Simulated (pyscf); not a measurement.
## Substitution at C: hydroxide (HO⁻) + dimethyl ether (H₃C–O–CH₃) → methanol (H₃C–OH) + H₃C–O⁻

Gas phase, singlet surface, charge -1. Bonds broken: C3–O4. Bonds formed: O1–C3. Structures and frequencies: ωB97X-D3(BJ)/def2-SVPD in PySCF.

Transition state (Å):

```xyz
11

O      1.2436     0.1748     2.3364
H      1.9732     0.2256     1.7094
C     -0.3378    -0.1037     1.2891
O     -1.9317    -0.3764     0.3491
C     -1.6478    -0.4339    -0.9841
H     -0.1699     0.8339     0.7674
H      0.0708    -1.0319     0.9004
H     -0.8910    -0.1087     2.2203
H     -1.1679     0.5015    -1.3825
H     -0.9400    -1.2635    -1.2578
H     -2.5598    -0.5955    -1.6037
```

One imaginary mode, 655i cm⁻¹; descent along it reached the two sides named, in the forms told below.

```tsv
bond	change	reactant side (Å)	saddle	product side
C3–O4	breaks	1.418	1.870	2.9
O1–C3	forms	3.1	1.917	not relaxed
```

Electronic energies relative to the separated reactants (kJ/mol):

```csv
level,barrier,reaction energy,reverse barrier
ωB97X-D3(BJ)/def2-TZVPD,61.4,-6.5,67.9
PBE/def2-TZVPD,24.2,-16.1,40.3
r²SCAN/def2-TZVPD,27.4,-16.0,43.4
B3LYP-D3(BJ)/def2-TZVPD,42.4,-9.2,51.6
PBE0-D3(BJ)/def2-TZVPD,45.3,-15.8,61.1
M06-2X/def2-TZVPD,54.3,-11.1,65.5
ωB97M-D3(BJ)/def2-TZVPD,55.1,-7.5,62.6
HF/def2-TZVPD,106.6,-17.1,123.7
```

With ωB97M-D3(BJ)/def2-TZVPD energies and thermal terms (ideal gas, 1 atm, RRHO with modes under 100 cm⁻¹ raised to 100, one conformer, R ln 2 for chiral ones without a mode under 150 cm⁻¹), in kJ/mol:

```tsv
T (K)	ΔH‡	ΔG‡	ΔH	ΔG
298	52.0	85.1	-12.2	-18.7
600	53.8	117.9	-14.7	-24.3
900	55.9	149.5	-16.1	-28.8
1200	57.7	180.4	-17.1	-32.8
```

On the reactant side the descent ends in a bound adduct, 55.1 kJ/mol under the separated species and 116.5 kJ/mol under the saddle at ωB97X-D3(BJ)/def2-TZVPD. On the product side the descent stopped before the complex of methanol and methoxide had relaxed, so its bond lengths and depth aren't those of a minimum. H₃C–O–CH₃ lies 49.5 kJ/mol over its isomer H₃C–CH₂–OH (electronic energy, ωB97M-D3(BJ)/def2-TZVPD). One saddle was located; it need not be the lowest between these sides. The angle at the attacked C is 177°.
